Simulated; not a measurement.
Wurtzite MgTe, treated with r²SCAN+SOC (PAW).

Settings: plane-wave cutoff 560 eV, 12×12×6 k mesh (along the axes of the cell as run), Fermi–Dirac smearing 0.01 eV, PAW data made under PBE.

Shape and atoms are relaxed at each volume.

The direct gap at Γ against volume; x = 100 ln(V/33.830 Å³). One gap is withheld.

| V (Å³/atom) | x | gap (eV) |
|---|---|---|
| 32.477 | -4.08 | 3.103 |
| 33.154 | -2.02 | 3.001 |
| 33.830 | 0.00 | 2.903 |
| 34.507 | 1.98 | 2.808 |
| 35.184 | 3.92 | ? |

Fit a straight line to the rows shown, give the volume deformation potential and predict the withheld gap.

Means of the 4 rows: x̄ = -1.030, ȳ = 2.9537 eV. Σ(x − x̄)(y − ȳ) = -0.9930 and Σ(x − x̄)² = 20.404, so the slope is -0.0487 eV per unit of x, and dE_g/d ln V = -4.9 eV. At x = 3.92: 2.9537 + (-0.0487) × (3.92 − (-1.030)) = 2.713 eV. The run gives 2.716 eV, 0.003 eV above the line.

Note: the bulk modulus comes from volumes at which shape and atoms were relaxed.

The program is a quantum-chemistry and plane-wave code.
